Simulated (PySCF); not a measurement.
Gas-phase reaction: t-C2H2Cl2 + 2 Cl → 2 CCl2 + 2 H

Method: PySCF energies plus ideal-gas RRHO corrections (1 bar). † marks an energy on the PBE0/def2-TZVP geometry and frequencies. MP2 freezes the core. Open shells (unrestricted): Cl (multiplicity 2), H (multiplicity 2); the rest are closed-shell singlets. Spin-orbit splitting is ignored; it lowers the true energy and changes the entropy of Cl. MP2 isn't extrapolated to the basis-set limit.

M06-2X/def2-TZVP† gives ΔH°(298 K) = 649 kJ.

Question: What do LDA/def2-TZVP†, MP2/def2-TZVPP†, HF/def2-TZVP† give?

Answer: LDA/def2-TZVP†: 600 kJ; MP2/def2-TZVPP†: 652 kJ; HF/def2-TZVP†: 698 kJ. For scale, ΔH°(298 K) is 649 kJ at this level, 630 kJ at ωB97M-V/def2-TZVP†, and runs from 577 to 740 kJ over the 20 levels computed.
